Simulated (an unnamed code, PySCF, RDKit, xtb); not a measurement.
**C2H5Cl: from the formula to a structure**

Task: start from the formula C2H5Cl, draw up candidate structures, narrow them down in stages, and characterise the one that lies lowest at 298.15 K.

The funnel: GFN2-xTB relaxations, single points with a density functional, relaxations at B3LYP-D3(BJ)/def2-SVP, harmonic vibrations, and a last energy at a higher level. All values are calculated.

4 further runs of the same task are left out: 4 set aside as unsound or not needed.

**1. Candidates**

All bonding patterns within simple valence rules are listed by program: one Lewis structure each, at most two rings and one unusual centre or charged pair. O–O, O–halogen and N–halogen bonds and N–N–N chains are not drawn. That gives 1 candidate.

| label | SMILES | spin |
| --- | --- | --- |
| c007 | CCCl | singlet |

Candidates are built by distance geometry, with a force field where one applies, in up to four conformers (letters a to d). 4 starts with atoms placed at random are added, to find patterns that the rules miss.

**2. First filter: tight binding**

All 5 starts are relaxed the same way. One of them, c855 (atoms placed at random), in full:

Contents of start.xyz:

```xyz
8
c855
C      0.046570     1.233390    -2.025060
C      0.933250     1.019350    -0.455330
Cl     0.090200    -0.460000     0.492930
H     -0.632630     0.863560     0.262310
H      0.999900     1.887070     0.177500
H     -0.354750     1.055730    -0.744920
H      0.638980     1.910220    -1.346670
H      0.996010    -0.506000    -0.844610
```

Command:

```console
$ xtb start.xyz --gfn 2 --opt
```

The program printed, cut to the lines that bear on the results:

```text
* xtb version 6.7.1
[...]
          :  # basis functions                  23          :
[...]
          :  # electrons                        20          :
[...]
          :  Hamiltonian                  GFN2-xTB          :
[...]
          :  net charge                          0          :
          :  unpaired electrons                  0          :
[...]
   *** convergence criteria satisfied after 22 iterations ***
[...]
   *** GEOMETRY OPTIMIZATION CONVERGED AFTER 27 ITERATIONS ***
[...]
   *** convergence criteria satisfied after 3 iterations ***
[...]
         ::                     SUMMARY                     ::
         :::::::::::::::::::::::::::::::::::::::::::::::::::::
         :: total energy             -11.378045565133 Eh    ::
         :: gradient norm              0.000687709920 Eh/a0 ::
         :: HOMO-LUMO gap              6.931931963444 eV    ::
         ::.................................................::
         :: SCC energy               -11.481958827183 Eh    ::
         :: -> isotropic ES            0.006839412909 Eh    ::
         :: -> anisotropic ES          0.000866734053 Eh    ::
         :: -> anisotropic XC          0.005747362369 Eh    ::
         :: -> dispersion             -0.003101743678 Eh    ::
         :: repulsion energy           0.103913262050 Eh    ::
         :: add. restraining           0.000000000000 Eh    ::
         :: total charge               0.000000000000 e     ::
         :::::::::::::::::::::::::::::::::::::::::::::::::::::
[...]
        10        2.0000           -0.4096676             -11.1476 (HOMO)
        11                         -0.1549238              -4.2157 (LUMO)
[...]
     #   Z          covCN         q      C6AA      α(0)
     1   6 C        3.781    -0.112    22.666     6.782
     2   6 C        3.712     0.035    20.115     6.409
     3  17 Cl       0.918    -0.217   105.999    15.751
     4   1 H        0.925     0.059     2.206     2.323
     5   1 H        0.925     0.062     2.178     2.308
     6   1 H        0.925     0.060     2.204     2.322
     7   1 H        0.925     0.052     2.296     2.370
     8   1 H        0.925     0.062     2.177     2.307
[...]
     #   Z sym  total        # sym  WBO       # sym  WBO       # sym  WBO
 ---------------------------------------------------------------------------
     1   6 C    3.991 --     2 C    1.030     4 H    0.985     6 H    0.985
                             7 H    0.978
     2   6 C    3.938 --     1 C    1.030     8 H    0.980     5 H    0.980
                             3 Cl   0.944
     3  17 Cl   0.985 --     2 C    0.944
     4   1 H    0.996 --     1 C    0.985
     5   1 H    0.996 --     2 C    0.980
     6   1 H    0.996 --     1 C    0.985
     7   1 H    0.997 --     1 C    0.978
     8   1 H    0.996 --     2 C    0.980
 ---------------------------------------------------------------------------
[...]
molecular dipole:
                 x           y           z       tot (Debye)
 q only:        0.238       0.647      -0.591
   full:        0.281       0.616      -0.563       2.238
molecular quadrupole (traceless):
[...]
          | TOTAL ENERGY              -11.378045565133 Eh   |
          | GRADIENT NORM               0.000687709920 Eh/α |
          | HOMO-LUMO GAP               6.931931963444 eV   |
           -------------------------------------------------
[...]
```

**3. Distinct minima at GFN2-xTB**

5 of the 5 relaxations converged; 3 ended on a minimum already found. 2 distinct structures remain:

| label | start | SMILES after | spin | energy (kcal/mol) |
| --- | --- | --- | --- | --- |
| c007a | drawn and random | CCCl | singlet | 0.0 |
| c040 | random | [CH2][Cl][CH3] ‡ | singlet | 86.1 |

‡ marks the bonded skeleton alone, with all bonds drawn single: no Lewis structure was assigned that passes a check against the bond lengths.

**4. Screening with a density functional**

A choice of the minima (the low ones first, few conformers of a pattern, up to a cap) and the lowest that fell apart get a single point at r2SCAN-D4/def2-SVP on the tight-binding geometry, and one at HF/STO-3G for comparison. The lowest singlets are also tried as triplets at the same geometry (label ending in t). The first, c007a:

Contents of input.yaml:

```yaml
crystal:
  periodic: [false, false, false]
  atoms:
    - {symbol: C, position_ang: [-1.881318, -0.269854, -1.315432]}
    - {symbol: C, position_ang: [-1.667931, 0.112060, 0.135206]}
    - {symbol: Cl, position_ang: [-1.353486, -1.342479, 1.127884]}
    - {symbol: H, position_ang: [-2.736634, -0.933598, -1.414270]}
    - {symbol: H, position_ang: [-1.002800, -0.772747, -1.711448]}
    - {symbol: H, position_ang: [-2.064803, 0.628248, -1.901313]}
    - {symbol: H, position_ang: [-0.801912, 0.762646, 0.255093]}
    - {symbol: H, position_ang: [-2.551061, 0.591035, 0.556706]}
basis:
  gaussian: {orbitals: def2-SVP}
hamiltonian: {xc: r2scan, dispersion: d4}
scf: {lower_state_search: "off"}
```

Command:

```console
$ dft run input.yaml --threads 1 --pin off --max-ram 2610MiB --events-out events.jsonl --progress --plain --runs-dir runs
```

The program printed, cut to the lines that bear on the results:

```text
Warning: RAYON_NUM_THREADS=1 ignored (pool sized by the plan → 1); use --threads N
Functional definition: r2SCAN
  name "r2SCAN"
[...]
801 factors; their error is unknown
[...]
mean field -14670.65006901 eV, -539.1364459124 hartree, gradient 8.7e-7 eV, S^2 0.000000; 0 other end points of the search recorded, 0 dependent functions left out
reference -14670.65007638 eV, -539.1364461832 hartree; 17, 17 occupied and 54, 54 virtual orbitals, 801 factors
Total energy: -14670.67746000 eV, -539.1374525126 hartree
Checks for a lower state left out: stability, starts, cluster_reference, orbital_swaps, neighbouring_geometries, increment
```

Wall time 4.2 s (1 thread of AMD EPYC (Zen 3), shared host).

Relative energies in kcal/mol, each column from its lowest structure that stays in one piece:

| label | SMILES | spin | GFN2-xTB | HF/STO-3G | r2SCAN-D4/def2-SVP |
| --- | --- | --- | --- | --- | --- |
| c007a | CCCl | singlet | 0.0 | 0.0 | 0.0 |
| c040 | [CH2][Cl][CH3] ‡ | singlet | 86.1 | 178.9 | 96.8 |
| c040t | [CH2][Cl][CH3] ‡ | triplet | – | – | 154.5 |
| c007at | CCCl | triplet | – | – | 163.7 |

‡ marks the bonded skeleton alone, with all bonds drawn single: no Lewis structure was assigned that passes a check against the bond lengths.

**5. Refinement at B3LYP-D3(BJ)/def2-SVP**

3 candidates are relaxed at B3LYP-D3(BJ)/def2-SVP (chosen among the lowest in one piece, with other spins of them); 1 did not finish. The first, c007a:

Edit input.yaml of step 4 so:

```diff
@@ -12,4 +12,10 @@
 basis:
-  gaussian: {orbitals: def2-SVP}
-hamiltonian: {xc: r2scan, dispersion: d4}
-scf: {lower_state_search: "off"}
+  gaussian:
+    orbitals: def2-SVP
+hamiltonian:
+  xc: {name: B3LYP}
+  dispersion: d3bj
+scf:
+  lower_state_search: "off"
+relax:
+  f_tol: 0.003
```

Command:

```console
$ dft run input.yaml --threads 1 --pin off --max-ram 2610MiB --events-out events.jsonl --progress --plain --runs-dir runs
```

The program printed, cut to the lines that bear on the results:

```text
Warning: RAYON_NUM_THREADS=1 ignored (pool sized by the plan → 1); use --threads N
[...]
Functional definition: B3LYP
  name "B3LYP"
[...]
775 factors; integrals over basis functions are off by at most 2.6e-4 eV
[...]
mean field -14673.35139789 eV, -539.2357179177 hartree, gradient 6.4e-6 eV, S^2 0.000000; 0 other end points of the search recorded, 0 dependent functions left out
[...]
reference -14673.35160003 eV, -539.2357253461 hartree; 17, 17 occupied and 54, 54 virtual orbitals, 775 factors
relax step   1: F+E_penalty+E_count = -14673.57834081 eV  Δ(F+E_penalty+E_count) = +0.000e0 eV  max|allowed force component| = 4.135e-1 eV/Å  Δτ_max = 0.0000 Å  (13 SCF iters, accepted)
[...]
relax step   4: F+E_penalty+E_count = -14673.59961826 eV  Δ(F+E_penalty+E_count) = -2.573e-4 eV  max|allowed force component| = 4.206e-2 eV/Å  Δτ_max = 0.0024 Å  (13 SCF iters, accepted)
[...]
Total energy: -14673.59987589 eV, -539.2448493157 hartree
Atom 0 at    -1.881734    -0.268786    -1.318003 Å, force     0.000204    -0.000477     0.000923 eV/Å
Atom 1 at    -1.667135     0.106712     0.134816 Å, force    -0.000158    -0.001351    -0.001584 eV/Å
Atom 2 at    -1.350514    -1.354196     1.158070 Å, force    -0.000189     0.001322    -0.000301 eV/Å
Atom 3 at    -2.744623    -0.942770    -1.427208 Å, force     0.000390     0.000473    -0.000431 eV/Å
Atom 4 at    -0.995449    -0.775170    -1.728891 Å, force    -0.000555     0.000391    -0.000280 eV/Å
Atom 5 at    -2.071653     0.639063    -1.914838 Å, force    -0.000032    -0.000554    -0.000250 eV/Å
Atom 6 at    -0.800000     0.769093     0.263399 Å, force     0.001003     0.000157     0.000835 eV/Å
Atom 7 at    -2.548836     0.601365     0.565080 Å, force    -0.000662     0.000039     0.001088 eV/Å
Dipole moment:    -0.072230     0.306393    -0.248384 e Å
Checks for a lower state left out: stability, starts, cluster_reference, orbital_swaps, neighbouring_geometries, increment
```

Run time: 22 s. Hardware: 1 thread of AMD EPYC (Zen 3), shared host.

Energy change by step (eV): 0.0000, -0.0187, -0.0210, -0.0213, -0.0213.

After the run. Bond lengths: C1–C2 1.516 Å, C2–Cl3 1.812 Å, C1–H4 1.100 Å, C1–H5 1.100 Å, C1–H6 1.103 Å, C2–H7 1.099 Å, C2–H8 1.099 Å. Some angles: C1–C2–Cl3 111.5°, C1–C2–H7 111.9°, C1–C2–H8 111.9°, Cl3–C2–H7 106.4°, Cl3–C2–H8 106.4°, C2–C1–H4 111.0°, C2–C1–H5 111.0°, C2–C1–H6 109.8°, H7–C2–H8 108.4°, H4–C1–H5 108.2°.

**6. Ranking at B3LYP-D3(BJ)/def2-SVP**

| label | spin | r2SCAN-D4/def2-SVP (kcal/mol) | B3LYP-D3(BJ)/def2-SVP, relaxed (kcal/mol) | time |
| --- | --- | --- | --- | --- |
| c007a | singlet | 0.0 | 0.0 | 22 s |
| c040 | singlet | 96.8 | 96.9 | 75 s |

c007a: Bond lengths: C1–C2 1.516 Å, C2–Cl3 1.812 Å, C1–H4 1.100 Å, C1–H5 1.100 Å, C1–H6 1.103 Å, C2–H7 1.099 Å, C2–H8 1.099 Å. Some angles: C1–C2–Cl3 111.5°, C1–C2–H7 111.9°, C1–C2–H8 111.9°, Cl3–C2–H7 106.4°, Cl3–C2–H8 106.4°, C2–C1–H4 111.0°, C2–C1–H5 111.0°, C2–C1–H6 109.8°, H7–C2–H8 108.4°, H4–C1–H5 108.2°.

c040: Bond lengths: C1–Cl3 2.032 Å, C2–Cl3 1.689 Å, C1–H4 1.095 Å, C1–H5 1.097 Å, C2–H6 1.094 Å, C1–H7 1.095 Å, C2–H8 1.094 Å. Angles: C1–Cl3–C2 121.1°, Cl3–C1–H4 105.0°, Cl3–C1–H5 105.2°, Cl3–C1–H7 105.0°, Cl3–C2–H6 112.9°, Cl3–C2–H8 112.9°, H4–C1–H5 113.5°, H4–C1–H7 113.5°, H5–C1–H7 113.5°, H6–C2–H8 117.3°.

**7. Harmonic analysis of the finalists**

The lowest few in one piece go on as finalists. Harmonic vibrations at B3LYP-D3(BJ)/def2-SVP test each finalist and give the zero-point energy and the thermal terms. The first, c007a:

Contents of input.yaml:

```yaml
crystal:
  periodic: [false, false, false]
  atoms:
    - {symbol: C, position_ang: [-1.881734, -0.268786, -1.318003]}
    - {symbol: C, position_ang: [-1.667135, 0.106712, 0.134816]}
    - {symbol: Cl, position_ang: [-1.350514, -1.354196, 1.158070]}
    - {symbol: H, position_ang: [-2.744623, -0.942770, -1.427208]}
    - {symbol: H, position_ang: [-0.995449, -0.775170, -1.728891]}
    - {symbol: H, position_ang: [-2.071653, 0.639063, -1.914838]}
    - {symbol: H, position_ang: [-0.800000, 0.769093, 0.263399]}
    - {symbol: H, position_ang: [-2.548836, 0.601365, 0.565080]}
basis:
  gaussian:
    orbitals: def2-SVP
scf:
  lower_state_search: "off"
hamiltonian:
  xc: {name: B3LYP}
  dispersion: d3bj
phonons: {}
```

Command:

```console
$ dft run input.yaml --threads 1 --pin off --max-ram 2610MiB --events-out events.jsonl --progress --plain --runs-dir runs
```

The program printed, cut to the lines that bear on the results:

```text
Warning: RAYON_NUM_THREADS=1 ignored (pool sized by the plan → 1); use --threads N
Functional definition: B3LYP
  name "B3LYP"
[...]
775 factors; integrals over basis functions are off by at most 2.6e-4 eV
[...]
mean field -14673.37450584 eV, -539.2365671190 hartree, gradient 5.9e-6 eV, S^2 0.000000; 0 other end points of the search recorded, 0 dependent functions left out
[...]
reference -14673.37470925 eV, -539.2365745944 hartree; 17, 17 occupied and 54, 54 virtual orbitals, 775 factors
[...]
775 factors; integrals over basis functions are off by at most 2.6e-4 eV
mean field -14673.37432558 eV, -539.2365604946 hartree, gradient 1.6e-6 eV, S^2 0.000000; 0 other end points of the search recorded, 0 dependent functions left out
[...]
reference -14673.37452899 eV, -539.2365679697 hartree; 17, 17 occupied and 54, 54 virtual orbitals, 775 factors
[...]
775 factors; integrals over basis functions are off by at most 2.6e-4 eV
[...]
Atom 1 at    -1.667135     0.106712     0.134816 Å, force    -0.000154    -0.001337    -0.001581 eV/Å
Atom 2 at    -1.350514    -1.354196     1.158070 Å, force    -0.000187     0.001319    -0.000298 eV/Å
Atom 3 at    -2.744623    -0.942770    -1.427208 Å, force     0.000400     0.000483    -0.000431 eV/Å
Atom 4 at    -0.995449    -0.775170    -1.728891 Å, force    -0.000554     0.000392    -0.000283 eV/Å
Atom 5 at    -2.071653     0.639063    -1.914838 Å, force    -0.000030    -0.000561    -0.000244 eV/Å
Atom 6 at    -0.800000     0.769093     0.263399 Å, force     0.000997     0.000152     0.000837 eV/Å
Atom 7 at    -2.548836     0.601365     0.565080 Å, force    -0.000660     0.000039     0.001088 eV/Å
Dipole moment:    -0.072230     0.306393    -0.248384 e Å
Vibrations: 272.51 333.37 666.51 788.88 984.70 1060.86 1086.54 1260.19 1302.22 1396.42 1456.67 1471.05 1476.43 3034.43 3080.86 3118.34 3128.09 3150.84 cm⁻¹, zero-point energy 1.802044 eV
Checks for a lower state left out: stability, starts, cluster_reference, orbital_swaps, neighbouring_geometries, increment
```

It took 2.8 min on 1 thread of AMD EPYC (Zen 3), shared host.

**8. Thermal terms of the finalists**

At 298.15 K and 1 atm, ideal gas, rigid rotor and harmonic oscillator:

| label | SMILES | spin | point group | lowest mode (cm⁻¹) | zero-point (kcal/mol) | G − E (kcal/mol) |
| --- | --- | --- | --- | --- | --- | --- |
| c007a | CCCl | singlet | Cs | 273 | 41.6 | 25.1 |
| c040 | [CH2][Cl][CH3] ‡ | singlet | Cs | 73 | 37.9 | 20.6 |

‡ marks the bonded skeleton alone, with all bonds drawn single: no Lewis structure was assigned that passes a check against the bond lengths.

**9. The final energy**

Single points at CCSD(T)/def2-TZVP on the refined geometries decide the order.

c007a, CCSD(T)/def2-TZVP:

Edit input.yaml of step 7 so:

```diff
@@ -13,8 +13,5 @@
   gaussian:
-    orbitals: def2-SVP
-scf:
-  lower_state_search: "off"
-hamiltonian:
-  xc: {name: B3LYP}
-  dispersion: d3bj
-phonons: {}
+    orbitals: def2-TZVP
+correlation:
+  method: ccsd_t
+  frozen_orbitals: {H: 0, C: 1, Cl: 5}
```

Command:

```console
$ dft run input.yaml --threads 1 --pin off --max-ram 2610MiB --events-out events.jsonl --progress --plain --runs-dir runs
```

The program printed, cut to the lines that bear on the results:

```text
Warning: RAYON_NUM_THREADS=1 ignored (pool sized by the plan → 1); use --threads N
Functional definition: HF
  name "HF"
[...]
858 factors; integrals over basis functions are off by at most 1.2e-3 eV
[...]
mean field -14644.90914065 eV, -538.1904842430 hartree, gradient 1.4e-6 eV, S^2 0.000000; 0 other end points of the search recorded, 0 dependent functions left out
7 core orbitals not correlated: weight in the atoms' cores, before any rotation towards them, 1.000 or more for the frozen orbitals, at most 0.000 for the correlated occupied ones
reference -14644.90914065 eV, -538.1904842430 hartree; 10, 10 occupied and 112, 112 virtual orbitals, 858 factors
second order -14.42438238 eV of doubles, -0.00000000 eV of singles
cycle   1  -15.19773952 eV  change   -7.7e-1 eV  update   7.4e-2
[...]
cycle   8  -15.61935259 eV  change   -1.5e-5 eV  update   1.8e-5
perturbative correction -0.60773898 eV, -0.0223339956 hartree
Total energy: -14661.13623222 eV, -538.7868188590 hartree
```

Wall time 38 s (1 thread of AMD EPYC (Zen 3), shared host); peak memory 0.66 GiB.

**10. c040 at CCSD(T)/def2-TZVP**

Contents of input.yaml:

```yaml
crystal:
  periodic: [false, false, false]
  atoms:
    - symbol: C
      position_ang: [-1.796852, -0.161368, -0.081888]
    - symbol: C
      position_ang: [1.405281, 0.179826, -0.478048]
    - symbol: Cl
      position_ang: [0.138490, -0.723030, 0.179092]
    - symbol: H
      position_ang: [-1.866390, 0.834992, 0.367780]
    - symbol: H
      position_ang: [-2.390116, -0.920286, 0.443553]
    - symbol: H
      position_ang: [1.516632, 1.161273, -0.007416]
    - symbol: H
      position_ang: [-1.948937, -0.162795, -1.166613]
    - symbol: H
      position_ang: [1.431751, 0.142227, -1.571221]
basis:
  gaussian: {orbitals: def2-TZVP}
correlation: {method: ccsd_t, frozen_orbitals: {H: 0, C: 1, Cl: 5}}
```

Command:

```console
$ dft run input.yaml --threads 1 --pin off --max-ram 2610MiB --events-out events.jsonl --progress --plain --runs-dir runs
```

The program printed, cut to the lines that bear on the results:

```text
Warning: RAYON_NUM_THREADS=1 ignored (pool sized by the plan → 1); use --threads N
Functional definition: HF
  name "HF"
[...]
867 factors; integrals over basis functions are off by at most 1.3e-3 eV
[...]
mean field -14640.05076007 eV, -538.0119420497 hartree, gradient 3.0e-6 eV, S^2 0.000000; 0 other end points of the search recorded, 0 dependent functions left out; unrestricted orbitals would lower it
7 core orbitals not correlated: weight in the atoms' cores, before any rotation towards them, 1.000 or more for the frozen orbitals, at most 0.000 for the correlated occupied ones
reference -14640.05076007 eV, -538.0119420497 hartree; 10, 10 occupied and 112, 112 virtual orbitals, 867 factors
second order -15.02850500 eV of doubles, -0.00000000 eV of singles
cycle   1  -15.52180009 eV  change   -4.9e-1 eV  update   1.2e-1
[...]
cycle  12  -16.13321832 eV  change   -2.0e-5 eV  update   8.2e-6
perturbative correction -0.80863623 eV, -0.0297168332 hartree
Total energy: -14656.99261462 eV, -538.6345437208 hartree
```

Wall time 51 s (1 thread of AMD EPYC (Zen 3), shared host); peak memory 0.66 GiB.

For c040 the log finds that unrestricted Hartree-Fock orbitals lie lower, a sign to watch the closed-shell reference there.

**11. The ranking**

Energies in kcal/mol from c007a; G adds the thermal terms to the CCSD(T)/def2-TZVP energy. The columns left of the relaxed level are at the tight-binding geometries.

| label | SMILES | spin | GFN2-xTB | HF/STO-3G | r2SCAN-D4/def2-SVP | B3LYP-D3(BJ)/def2-SVP | HF/def2-TZVP | MP2/def2-TZVP | CCSD(T)/def2-TZVP | G | share at equilibrium | T1 |
| --- | --- | --- | --- | --- | --- | --- | --- | --- | --- | --- | --- | --- |
| c007a | CCCl | singlet | 0.0 | 0.0 | 0.0 | 0.0 | 0.0 | 0.0 | 0.0 | 0.0 | 100.0 % | 0.009 |
| c040 | [CH2][Cl][CH3] ‡ | singlet | 86.1 | 178.9 | 96.8 | 96.9 | 112.0 | 98.1 | 95.6 | 91.0 | < 0.1 % | 0.027 |

‡ marks the bonded skeleton alone, with all bonds drawn single: no Lewis structure was assigned that passes a check against the bond lengths.

Lowest found: c007a, `CCCl`, a singlet of point group Cs. Bond lengths: C1–C2 1.516 Å, C2–Cl3 1.812 Å, C1–H4 1.100 Å, C1–H5 1.100 Å, C1–H6 1.103 Å, C2–H7 1.099 Å, C2–H8 1.099 Å. Some angles: C1–C2–Cl3 111.5°, C1–C2–H7 111.9°, C1–C2–H8 111.9°, Cl3–C2–H7 106.4°, Cl3–C2–H8 106.4°, C2–C1–H4 111.0°, C2–C1–H5 111.0°, C2–C1–H6 109.8°, H7–C2–H8 108.4°, H4–C1–H5 108.2°.

```xyz
8

C    -1.8817   -0.2688   -1.3180
C    -1.6671    0.1067    0.1348
Cl   -1.3505   -1.3542    1.1581
H    -2.7446   -0.9428   -1.4272
H    -0.9954   -0.7752   -1.7289
H    -2.0717    0.6391   -1.9148
H    -0.8000    0.7691    0.2634
H    -2.5488    0.6014    0.5651
```

[end of part 1 of 2]
